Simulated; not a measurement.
Two isomers of C3H6O2: A = `CC=C(O)O`, B = `OC1COC1`.

Isolated molecules relaxed with PBE0-D4/def2-TZVP; ΔE leaves out vibrations. CCSD(T)/CBS adds triple-zeta CCSD(T) − MP2 to the extrapolated MP2 energy (def2 sets, frozen cores). Functionals use def2-TZVPP. B3LYP here is the variant with VWN-RPA as its local correlation; programs differ in this. Each species was taken in one conformer, which may not be the lowest.

Task: Which isomer does CCSD(T)/CBS put lower? Give the gap. (An estimate is asked.)

Result: Computed: A, by 94.6 kJ/mol.

Task: Give E(B) − E(A) in kJ/mol with B3LYP-D4, CCSD(T)/def2-TZVPP, PBE-D4, B3LYP, HF/def2-TZVPP, MP2/def2-TZVPP, ωB97M-V. (Best estimate.)

Result: Computed: B3LYP-D4 104.6, CCSD(T)/def2-TZVPP 92.2, PBE-D4 99.6, B3LYP 105.3, HF/def2-TZVPP 95.8, MP2/def2-TZVPP 95.9, ωB97M-V 94.0. None reverses the order clearly.

Largest T1 diagnostic: 0.011.

From PBE to PBE0 (25 % exact exchange), in def2-TZVPP and without D4, E(B) − E(A) moves by −5.7 kJ/mol.

Wall-clock times of runs on species here (11 atoms): PBE-D4/def2-TZVPP single point (2 runs), 1.2 to 2.1 s each; PBE0-D4/def2-TZVP vibrational analysis, 1.8 min. They ran on 4 threads of Arm Neoverse V1 or Intel Xeon Platinum 8581C. The hosts were shared, and the program was a development build.
